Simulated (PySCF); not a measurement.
## ³¹P chemical shifts

Computed data (PySCF): PBE0/pcSseg-1 with gauge-including orbitals, geometry: GFN2-xTB. Fast rotation and ring inversion assumed for equivalent nuclei, non-relativistic, gas phase, a single conformation.

Shieldings were converted by a linear fit to measured shifts: ³¹P (scatter 18.1 ppm rms vs H3PO4, solution or neat liquid). A few per cent of atoms miss by over 2 rms, more outside the fitted compound classes.

Q: Give the ³¹P shifts of `PCC/P=P/c1cccs1`.

A: 
```tsv
compound	environment	δ (ppm)
[PH2:1][CH2:2][CH2:3]/[P:4]=[P:5]/[c:6]1[cH:7][cH:8][cH:9][s:10]1	P4: phosphorus bonded to C, P	486.2
[PH2:1][CH2:2][CH2:3]/[P:4]=[P:5]/[c:6]1[cH:7][cH:8][cH:9][s:10]1	P5: phosphorus bonded to C, P	469.1
[PH2:1][CH2:2][CH2:3]/[P:4]=[P:5]/[c:6]1[cH:7][cH:8][cH:9][s:10]1	P1: phosphorus bonded to C, 2 H	-113.2
```

Q: Match the shifts 395.4, 7.6, -220.0 ppm to `CC(C)C#C[Si@H](C)P`, `C#P`, `[SiH3]/C=P/C1CCCC1`.

A: 395.4: [SiH3]/C=P/C1CCCC1 (phosphorus bonded to 2 C); 7.6: C#P (phosphorus bonded to C); -220.0: CC(C)C#C[Si@H](C)P (phosphorus bonded to Si, 2 H).

Timing: 4 timed runs behind this (PBE0/pcSseg-1 NMR shielding; inputs of 3 to 21 atoms) took 1.8 s to 2.9 min of wall time each, on one thread of various Arm Neoverse and Intel Xeon processors (where recorded). Some hosts were shared with other jobs, which can slow a run.
